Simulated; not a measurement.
Chalcopyrite CuGaS2, treated with PBE-D4 (plane waves, PAW).

Run with plane-wave cutoff 520 eV, 10×10×10 k mesh, Fermi–Dirac smearing 0.01 eV, no spin polarisation, scalar-relativistic PAW data made under PBE.

On both sides of the equilibrium volume: at 18.022 Å³/atom the pressure is 1.82 GPa and the direct gap at Γ 0.963 eV; at 18.757 Å³/atom they are -1.63 GPa and 0.758 eV. The fitted bulk modulus is 86.0 GPa.

Work out the volume deformation potential of this gap and its pressure coefficient, in two ways.

a_V = dE_g/d ln V = (0.758 − 0.963)/ln(18.757/18.022) = -5.13 eV. Since dP = −B d ln V, dE_g/dP = −a_V/B = 60 meV/GPa. Straight from the pressures: (0.963 − 0.758)/(1.82 − (-1.63)) = 59 meV/GPa. At this level and over this range the gap at Γ widens under pressure.

Spin–orbit coupling is not included.

Note: the bulk modulus comes from volumes at which shape and atoms were relaxed.

The program is a code for electronic structure.
